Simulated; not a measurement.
## C2H2FN: which of these isomers lies lowest?

2 of its isomers, all singlets with charge 0: A = `NC#CF`; B = fluoroacetonitrile `N#CCF`.

Shapes, held fixed at every level: PBE0-D4/def2-TZVP. Programs: an electronic-structure code.

Electronic energies in kJ/mol, without zero-point or thermal terms.

```json
{"level": "HF/def2-SVP", "kind": "Hartree–Fock", "B − A": "-224.0"}
{"level": "SPW92/def2-TZVPP", "kind": "LDA", "B − A": "-160.7"}
{"level": "wB97M-V/def2-TZVPP", "kind": "range-separated hybrid", "B − A": "-206.7"}
{"level": "MP2/def2-SVP", "kind": "perturbation theory", "B − A": "-223.7"}
{"level": "MP2/def2-TZVPP", "kind": "perturbation theory", "B − A": "-222.4"}
{"level": "CCSD(T)/def2-SVP", "kind": "coupled cluster or CI", "B − A": "-224.6"}
{"level": "CCSD/def2-SVP", "kind": "coupled cluster or CI", "B − A": "-224.2"}
{"level": "CCSD(T)/CBS estimate", "kind": "coupled cluster or CI", "B − A": "-213.6"}
```

The highest level, CCSD(T)/CBS estimate, puts B lowest of these. All levels agree on that. The B − A difference spans -224.6 to -160.7 kJ/mol over the levels. The CBS estimate extrapolates MP2 from def2-TZVPP and def2-QZVPP and adds CCSD(T) − MP2 in the triple-zeta set, cores frozen.

Run times: 10 of the runs behind this (inputs of 6 atoms) took 0.45 to 45 s of wall time each (median 3.1 s), on 2 threads of Intel Xeon 6975P-C (where recorded). Some hosts were shared with other jobs. The program was a development build.
